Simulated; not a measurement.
hcp Cd was calculated with HSE06 (plane waves, PAW).

An unreconstructed slab of the (0001) face, in its r²SCAN geometry and not relaxed further with HSE06, has 4 atoms in four layers (thin, and not tested against thicker slabs), two equal faces of 7.623 Å² each and an energy of -33032.3381 eV. A bulk cell of 2 atoms with the same orientation and in-plane k mesh has -16516.2780 eV. Energies are extrapolated to zero smearing.

Run with plane-wave cutoff 500 eV, 12×12×1 k mesh (along the axes of the cell as run), Fermi–Dirac smearing 0.1 eV, scalar-relativistic PAW data made under PBE.

Worked out: γ = (E_slab − N E_bulk per atom)/2A = [-33032.3381 − 4 × (-16516.2780/2)]/(2 × 7.623) = 0.0143 eV/Å². With 16.022 J/m² per eV/Å² this is 0.23 J/m², or 0.11 eV per surface cell and face.

Note: exact exchange on metals is sensitive to the k mesh and can open a false gap; the run warned that the count of filled bands differs between k points; the run warned that its SCF threshold was loose for the stress; the run warned that its exchange threshold was loose for the stress.

The program is an electronic-structure code.
